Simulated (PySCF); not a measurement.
# C3H4S3 (1,3-dithiolane-2-thione): levels of theory compared

We compute a comparison of 4 runs (HF/STO-3G, CAM-B3LYP/6-31G, B3LYP/6-31G*) of C3H4S3 (1,3-dithiolane-2-thione). 

The calculation is run with PySCF 2.14.0.

## (1) The structure to begin with

C3H4S3: 10 atoms, total charge 0, spin state singlet. As SMILES, `S=C1SCCS1`. The coordinates come from a GFN2-xTB relaxation. This is one conformer, not always the lowest.

Bond lengths: S1–C2 1.624 Å, C2–S3 1.752 Å, S3–C4 1.829 Å, C4–C5 1.511 Å, C2–S6 1.752 Å, C5–S6 1.829 Å, C4–H7 1.088 Å, C4–H8 1.091 Å, C5–H9 1.091 Å, C5–H10 1.088 Å. Some angles: S1–C2–S3 122.9°, S1–C2–S6 122.9°, S3–C2–S6 114.2°, C2–S3–C4 96.3°, S3–C4–C5 107.6°, C4–C5–S6 107.5°, C2–S6–C5 96.4°, S3–C4–H7 107.7°, S3–C4–H8 107.6°, C5–C4–H7 112.1°.

## (2) Energy and forces at HF/STO-3G (run 1)

calc.py reads:

```python
from pyscf import gto

mol = gto.M(
    atom='''
S     -2.271205     3.895992     4.475797
C     -1.173671     2.014146     2.314669
S     -1.488991    -1.277512     2.468682
C      0.687747    -1.988030    -0.121434
C      0.420748     0.085321    -2.065149
S      0.418102     3.100474    -0.377038
H      0.178485    -3.829965    -0.878534
H      2.590947    -2.054945     0.666450
H     -1.357919    -0.058015    -3.097318
H      1.995740     0.112552    -3.386125
''',
    unit='bohr',
    max_memory=1860,
    basis='sto-3g',
    verbose=4,
    charge=0,
    spin=0,
)

mf = mol.RHF()
mf.conv_tol = 1e-10
mf.kernel()
if not mf.converged:
    mf = mf.newton().run(mf.mo_coeff, mf.mo_occ)

e_final = mf.e_tot
print('Final energy', e_final)
grad = mf.nuc_grad_method().kernel()
mf.analyze()
```

Launch:

```sh
$ OMP_NUM_THREADS=1 python calc.py
```

The program printed:

```text
PySCF version 2.14.0

[... 85 lines left out ...]
Nuclear Repulsion Energy =             424.784911200861757
[... 6 lines left out ...]
MO #1   energy= -90.7838387118802  occ= 2
[... 4 lines left out ...]
MO #6   energy= -11.0438651739228  occ= 2
[... 4 lines left out ...]
MO #11  energy= -6.31521777224348  occ= 2
[... 4 lines left out ...]
MO #16  energy= -6.19848566722517  occ= 2
[... 4 lines left out ...]
MO #21  energy= -0.932144261869192 occ= 2
[... 4 lines left out ...]
MO #26  energy= -0.571320656841019 occ= 2
[... 4 lines left out ...]
MO #31  energy= -0.388579313816201 occ= 2
[... 4 lines left out ...]
MO #36  energy= 0.233665377401461  occ= 0
[... 4 lines left out ...]
MO #41  energy= 0.628148455290842  occ= 0
[... 4 lines left out ...]
MO #46  energy= 0.762180172100436  occ= 0
[... 20 lines left out ...]
pop of  2 S 2py           1.99925
pop of  2 S 2pz           1.99958
pop of  2 S 3px           1.56199
pop of  2 S 3py           1.03180
pop of  2 S 3pz           1.44123
pop of  3 C 1s            1.99980
pop of  3 C 2s            1.07212
pop of  3 C 2px           1.02902
pop of  3 C 2py           1.02900
pop of  3 C 2pz           0.99615
pop of  4 C 1s            1.99980
pop of  4 C 2s            1.07209
pop of  4 C 2px           1.05209
pop of  4 C 2py           0.97962
pop of  4 C 2pz           1.02258
pop of  5 S 1s            2.00000
pop of  5 S 2s            1.99971
pop of  5 S 3s            1.78323
pop of  5 S 2px           1.99978
pop of  5 S 2py           1.99938
pop of  5 S 2pz           1.99934
pop of  5 S 3px           1.69897
pop of  5 S 3py           1.24017
pop of  5 S 3pz           1.09606
pop of  6 H 1s            0.95463
pop of  7 H 1s            0.96138
pop of  8 H 1s            0.96136
pop of  9 H 1s            0.95465
 ** Mulliken atomic charges  **
charge of    0S =     -0.03904
charge of    1C =     -0.24328
charge of    2S =      0.18325
charge of    3C =     -0.12609
charge of    4C =     -0.12618
charge of    5S =      0.18335
charge of    6H =      0.04537
charge of    7H =      0.03862
charge of    8H =      0.03864
charge of    9H =      0.04535
Dipole moment(X, Y, Z, Debye):  1.17552, -2.01601, -2.31318
```

Wall time 5.1 s (1 thread of Intel Xeon at 2.70GHz, shared host); peak memory 0.12 GiB.

## (3) Energy and gradient at CAM-B3LYP/6-31G (run 2)

run.py reads:

```python
# S=C1SCCS1
from pyscf import gto, dft

mol = gto.M(
    atom=[
    ('S', (-1.201870, 2.061670, 2.368490)),
    ('C', (-0.621080, 1.065840, 1.224870)),
    ('S', (-0.787940, -0.676030, 1.306370)),
    ('C', (0.363940, -1.052020, -0.064260)),
    ('C', (0.222650, 0.045150, -1.092830)),
    ('S', (0.221250, 1.640700, -0.199520)),
    ('H', (0.094450, -2.026730, -0.464900)),
    ('H', (1.371070, -1.087430, 0.352670)),
    ('H', (-0.718580, -0.030700, -1.639030)),
    ('H', (1.056100, 0.059560, -1.791860)),
],
    basis='6-31g',
    verbose=4,
    max_memory=1860,
    charge=0,
)

myscf = dft.RKS(mol, xc='cam-b3lyp')
myscf.conv_tol = 1e-10
myscf.grids.level = 5
myscf.kernel()
if not myscf.converged:
    myscf = myscf.newton().run(myscf.mo_coeff, myscf.mo_occ)

e_tot = myscf.e_tot
print('Final energy', e_tot)
grad = myscf.nuc_grad_method().kernel()
myscf.analyze()
```

Launch:

```sh
$ OMP_NUM_THREADS=1 python run.py
```

The program printed:

```text
PySCF version 2.14.0

[... 97 lines left out ...]
One-electron Energy =                -2650.747788290645076
[... 8 lines left out ...]
MO #4   energy= -10.3843023114279  occ= 2
[... 6 lines left out ...]
MO #11  energy= -6.02364262886869  occ= 2
[... 6 lines left out ...]
MO #18  energy= -5.95242481990169  occ= 2
[... 6 lines left out ...]
MO #25  energy= -0.593079196543505 occ= 2
[... 6 lines left out ...]
MO #32  energy= -0.393981071070008 occ= 2
[... 6 lines left out ...]
MO #39  energy= 0.104786257478224  occ= 0
[... 6 lines left out ...]
MO #46  energy= 0.255801508786269  occ= 0
[... 6 lines left out ...]
MO #53  energy= 0.450006997987853  occ= 0
[... 6 lines left out ...]
MO #60  energy= 0.634775806358322  occ= 0
[... 6 lines left out ...]
MO #67  energy= 0.932251864917251  occ= 0
[... 6 lines left out ...]
MO #74  energy= 1.45283627553769   occ= 0
[... 48 lines left out ...]
pop of  4 C 3s            0.00196
pop of  4 C 2px           1.16998
pop of  4 C 2py           0.95625
pop of  4 C 2pz           1.08132
pop of  4 C 3px           0.00333
pop of  4 C 3py           0.00403
pop of  4 C 3pz           0.00405
pop of  5 S 1s            2.00000
pop of  5 S 2s            1.99984
pop of  5 S 3s            1.73378
pop of  5 S 4s            0.00742
pop of  5 S 2px           1.99992
pop of  5 S 2py           1.99986
pop of  5 S 2pz           1.99984
pop of  5 S 3px           1.65132
pop of  5 S 3py           1.31366
pop of  5 S 3pz           1.10216
pop of  5 S 4px           0.00488
pop of  5 S 4py           0.00839
pop of  5 S 4pz           0.01551
pop of  6 H 1s            0.84699
pop of  6 H 2s            0.00901
pop of  7 H 1s            0.85753
pop of  7 H 2s            0.00916
pop of  8 H 1s            0.85758
pop of  8 H 2s            0.00915
pop of  9 H 1s            0.84699
pop of  9 H 2s            0.00901
 ** Mulliken atomic charges  **
charge of    0S =     -0.13172
charge of    1C =     -0.23145
charge of    2S =      0.16316
charge of    3C =     -0.25893
charge of    4C =     -0.25907
charge of    5S =      0.16343
charge of    6H =      0.14400
charge of    7H =      0.13331
charge of    8H =      0.13327
charge of    9H =      0.14401
Dipole moment(X, Y, Z, Debye):  2.00029, -3.42976, -3.93761
```

Wall time 90 s (1 thread of Intel Xeon at 2.70GHz, shared host); peak memory 0.73 GiB.

Run 3 isn't shown in full; the table further down has it.

## (4) Energy and forces at B3LYP/6-31G(d) (Cartesian functions) (run 4)

geometry.xyz reads:

```xyz
10
C3H4S3
S     -1.201870     2.061670     2.368490
C     -0.621080     1.065840     1.224870
S     -0.787940    -0.676030     1.306370
C      0.363940    -1.052020    -0.064260
C      0.222650     0.045150    -1.092830
S      0.221250     1.640700    -0.199520
H      0.094450    -2.026730    -0.464900
H      1.371070    -1.087430     0.352670
H     -0.718580    -0.030700    -1.639030
H      1.056100     0.059560    -1.791860
```

job.py reads:

```python
import pyscf.grad
from pyscf import gto, dft

mol = gto.M(
    atom='geometry.xyz',
    cart=True,
    basis='6-31g*',
    max_memory=1860,
    spin=0,
    charge=0,
    verbose=4,
)

ks = dft.RKS(mol, xc='b3lyp')
ks.conv_tol = 1e-10
ks.grids.level = 5
ks.kernel()
if not ks.converged:
    ks = ks.newton().run(ks.mo_coeff, ks.mo_occ)

e_tot = ks.e_tot
print('E = %.10f Eh' % e_tot)
grad = ks.Gradients().kernel()
dip = ks.dip_moment()
pop, q = ks.mulliken_pop()
```

Launch:

```sh
$ OMP_NUM_THREADS=1 python job.py
```

The program printed:

```text
PySCF version 2.14.0

[... 81 lines left out ...]
converged SCF energy = -1311.29030616334
[... 13 lines left out ...]
Dipole moment(X, Y, Z, Debye):  1.87896, -3.22207, -3.70011
[... 82 lines left out ...]
pop of  4  C 3dyz         0.00872
pop of  4  C 3dzz         0.00003
pop of  5  S 1s           1.99863
pop of  5  S 2s           1.98841
pop of  5  S 3s           1.43087
pop of  5  S 4s           0.45046
pop of  5  S 2px          1.99077
pop of  5  S 2py          1.98878
pop of  5  S 2pz          1.98783
pop of  5  S 3px          1.13479
pop of  5  S 3py          0.98101
pop of  5  S 3pz          0.87597
pop of  5  S 4px          0.46297
pop of  5  S 4py          0.22842
pop of  5  S 4pz          0.17646
pop of  5  S 3dxx        -0.01656
pop of  5  S 3dxy         0.00783
pop of  5  S 3dxz         0.01529
pop of  5  S 3dyy         0.00133
pop of  5  S 3dyz         0.02485
pop of  5  S 3dzz         0.00572
pop of  6  H 1s           0.52368
pop of  6  H 2s           0.27637
pop of  7  H 1s           0.52449
pop of  7  H 2s           0.26822
pop of  8  H 1s           0.52440
pop of  8  H 2s           0.26848
pop of  9  H 1s           0.52365
pop of  9  H 2s           0.27635
 ** Mulliken atomic charges  **
charge of    0S =     -0.11165
charge of    1C =     -0.34309
charge of    2S =      0.26594
charge of    3C =     -0.44599
charge of    4C =     -0.44574
charge of    5S =      0.26617
charge of    6H =      0.19995
charge of    7H =      0.20729
charge of    8H =      0.20713
charge of    9H =      0.20000
```

Wall time 81 s (1 thread of Intel Xeon at 2.70GHz, shared host); peak memory 1.1 GiB.

## (5) The series

| run | level | integration grid | Cartesian functions | energy (Eh) | dipole moment (D) | HOMO energy (eV) | LUMO energy (eV) | wall time |
| --- | --- | --- | --- | --- | --- | --- | --- | --- |
| 1 | HF/STO-3G | – | no | -1294.076709 | 3.29 | -5.63 | 6.36 | 5.1 s |
| 2 | CAM-B3LYP/6-31G | 5 | no | -1311.063687 | 5.59 | -7.74 | -0.73 | 90 s |
| 3 | B3LYP/6-31G* (spherical functions) | 5 | no | -1311.279691 | 5.25 | -6.07 | -1.87 | 65 s |
| 4 | B3LYP/6-31G* (Cartesian functions) | 5 | yes | -1311.290306 | 5.25 | -6.07 | -1.87 | 81 s |

## (6) Summary of results

| quantity | value |
| --- | --- |
| run 4: total energy | -1311.29031 Eh |
| run 4: dipole moment | 5.25 D |
| run 4: HOMO energy | -6.07 eV |
| run 4: LUMO energy | -1.87 eV |
| run 4: HOMO–LUMO gap | 4.21 eV |
| run 4: largest force on an atom | 0.850 eV/Å |

In words: The dipole moment (its size) runs from 3.29 D (HF/STO-3G) to 5.59 D (CAM-B3LYP/6-31G). The two ends differ in method and basis. The HOMO–LUMO gap runs from 4.20 eV (B3LYP/6-31G*) to 11.99 eV (HF/STO-3G). Totals of different functionals can't be ranked against each other. In run 1 the basis is minimal, so the values are rough. All runs together took 4 min, the longest 90 s.
